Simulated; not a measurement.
## Ligand exchange: C4H10 + MgH(SH) → C3H8S + MgH(CH3)

Species: C4H10 (butane) `CCCC`, singlet; MgH(SH), singlet; C3H8S (1-propanethiol) `CCCS`, singlet; MgH(CH3), singlet. The partners trade CH3 for SH: C–CH3 and Mg–SH bonds give way to C–SH and Mg–CH3.

Shapes, held fixed at every level: PBE0-D4/def2-TZVP. Flexible molecules stand in one conformer, not always the lowest. Programs: an electronic-structure code. Electronic energies: no zero-point or thermal term.

Estimate ΔE of this reaction.

The highest level, CCSD(T)/def2-TZVPP, gives ΔE = +155.9 kJ/mol; the levels span +147.6 to +177.6. The column of differences is taken from that level and isn't an error. No measured value is set beside it here. Correlated rows may include outer-core shells of Mg, which these sets cover unevenly. Core time is wall time times threads, on shared x86 and Arm servers, and rough.

| level | kind | ΔE (kJ/mol) | less CCSD(T)/def2-TZVPP | core time (sum over the molecules) |
| --- | --- | --- | --- | --- |
| HF/def2-TZVPP | Hartree–Fock | +177.6 | +21.7 | – |
| PBE-D4/def2-TZVPP | GGA | +147.6 | -8.3 | 24 s |
| r2SCAN-D4/def2-TZVPP | meta-GGA | +158.2 | +2.3 | 45 s |
| PBE0-D4/def2-TZVPP | global hybrid | +155.8 | -0.1 | 26 s |
| wB97X-V/def2-TZVPP | range-separated hybrid | +157.0 | +1.1 | 69 s |
| B2PLYP/def2-TZVPP | double hybrid | +157.0 | +1.1 | 47 s |
| CCSD(T)/def2-TZVPP | coupled cluster or CI | +155.9 | 0.0 | 11 min |

Timing: 28 timed runs behind this (inputs of 4 to 14 atoms) needed 0.55 s to 3.1 min of wall time each (median 2.9 s), on 1 to 4 threads of various Arm Neoverse and Intel Xeon processors (where recorded), plus one NVIDIA H100 GPU for one of the runs. Some hosts and some GPUs were shared with other jobs. The program was a development build.
